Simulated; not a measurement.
Input:

Input:
```yaml
crystal:
  periodic: [false, false, false]
  atoms:
    - {symbol: C, position_ang: [1.27969120, 0.01799503, 0.11674447]}
    - {symbol: C, position_ang: [-0.04641183, 0.35484800, -0.12605693]}
    - {symbol: H, position_ang: [1.56535525, -0.96544945, 0.48118818]}
    - {symbol: H, position_ang: [2.07649718, 0.73303796, -0.05175505]}
    - {symbol: H, position_ang: [-0.18059473, 1.38076163, -0.49050458]}
    - {symbol: C, position_ang: [-1.23602420, -0.35185707, 0.00185736]}
    - {symbol: H, position_ang: [-1.25850655, -1.38060421, 0.35222871]}
    - {symbol: H, position_ang: [-2.18628219, 0.10633833, -0.24642669]}
basis:
  gaussian:
    orbitals: def2-TZVP
hamiltonian:
  xc: {name: PBE0}
total_charge: -1
```

Problem. What final total energy does it print?

Solution. -117.15759 Eh (PBE0/def2-TZVP). The basis has 123 functions.

It need not be the lowest isomer of its formula. Whether it binds its extra electron was not tested at this geometry.
